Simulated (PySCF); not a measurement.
Gas-phase reaction: 5 C₂H₃Cl + CH₃Cl ⇌ 3 CH₂Cl₂ + 2 C₄H₆ (cyclic)

Computed with PySCF and rigid-rotor harmonic-oscillator thermochemistry at 1 bar. † marks an energy on the PBE0/def2-TZVP geometry and frequencies; other levels use their own. CCSD(T) freezes the core. 6-31G* has spherical d functions here. All species are closed-shell singlets. CCSD(T) isn't extrapolated to the basis-set limit; its ΔH°(298 K) is 14.4 kJ in def2-SVP and 15.2 kJ in def2-TZVPP. The harmonic model lacks anharmonicity and excited electronic states, which grow with temperature; levels with a mode under 35 cm⁻¹ are left out.

ΔH° and ΔS° at 298 K: BLYP/def2-TZVP† 94 kJ, -218 J/K; CCSD(T)/def2-SVP† 14 kJ, -218 J/K; CCSD(T)/def2-TZVPP† 15 kJ, -218 J/K; HF/6-31G* 37 kJ, -219 J/K.

With the heat capacities included, give log10 K (1 bar) at 600, 1400, 1800, 2000, 2500 K from BLYP/def2-TZVP†, CCSD(T)/def2-SVP†, CCSD(T)/def2-TZVPP†, HF/6-31G*.


```json
[
 {"T (K)": "600", "BLYP/def2-TZVP†": "-19.7", "CCSD(T)/def2-SVP†": "-12.8", "CCSD(T)/def2-TZVPP†": "-12.9", "HF/6-31G*": "-14.8"},
 {"T (K)": "1400", "BLYP/def2-TZVP†": "-15.2", "CCSD(T)/def2-SVP†": "-12.2", "CCSD(T)/def2-TZVPP†": "-12.2", "HF/6-31G*": "-13.2"},
 {"T (K)": "1800", "BLYP/def2-TZVP†": "-14.3", "CCSD(T)/def2-SVP†": "-12.0", "CCSD(T)/def2-TZVPP†": "-12.0", "HF/6-31G*": "-12.8"},
 {"T (K)": "2000", "BLYP/def2-TZVP†": "-14.0", "CCSD(T)/def2-SVP†": "-11.9", "CCSD(T)/def2-TZVPP†": "-12.0", "HF/6-31G*": "-12.7"},
 {"T (K)": "2500", "BLYP/def2-TZVP†": "-13.4", "CCSD(T)/def2-SVP†": "-11.8", "CCSD(T)/def2-TZVPP†": "-11.8", "HF/6-31G*": "-12.4"}
]
```
